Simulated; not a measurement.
## AlW2: from a trial structure to a relaxed crystal

These are results of DFT PBE, scalar-relativistic, plane waves, PAW, not measurements. Cutoff 420 eV, Γ-centred k mesh, Gaussian smearing, no spin polarisation in the final step.

AlW2 was placed on the AlB2 structure type (P6/mmm, No. 191), with W in place of B, at a guessed volume.

```yaml
crystal:
  lattice:
    - [3.61375, 0.00000, 0.00000]
    - [-1.80688, 3.12960, 0.00000]
    - [0.00000, 0.00000, 3.90189]
  atoms:
    - { symbol: Al, position: [0.00000, 0.00000, 0.00000] }
    - { symbol: W, position: [0.33333, 0.66667, 0.50000] }
    - { symbol: W, position: [0.66667, 0.33333, 0.50000] }
```

Cell and atoms relax at zero pressure; the relaxation can't lower the symmetry of the start. After a coarse first stage the cell is made exact in the group found at 0.06 Å.

The zero of energy is the elements' standard structures at the same level; no fitted shifts are applied.

(1) Which crystal results?

(2) What are its volume, energy, density and gap?

Answers

(1) It keeps P6/mmm (No. 191), but not the shape of the type it started on. Conventional cell: a = 4.591 Å, c = 2.681 Å. Around Al lie 2 Al at 2.68 Å and 12 W at 2.97 Å; W has 5 W at 2.65–2.68 Å and 6 Al at 2.97 Å.

```xyz
3
Lattice="4.5911 0.0000 0.0000 -2.2956 3.9760 0.0000 0.0000 0.0000 2.6808" Properties=species:S:1:pos:R:3 pbc="T T T"
Al    0.0000    0.0000    0.0000
W     0.0000    2.6507    1.3404
W     2.2956    1.3253    1.3404
```

(2) The volume per atom is 16.31 Å³ and the density is 13.39 g/cm³. The energy over the elements is 0.40 eV/atom and the gap on the 12×12×18 mesh is 0 eV (a metal).

The final run used a 12×12×18 mesh on its 3-atom cell and 0.10 eV smearing. For metals, differences of a few meV/atom aren't resolved. Spin–orbit coupling is left out. A later test with randomly moved atoms lowered the energy by 388 meV/atom on a coarse mesh, so it isn't stable against such moves and is likely a saddle point held by symmetry.

Cost: 7 runs of about 12 core-minutes in all, on Arm Neoverse V2 (shared hosts).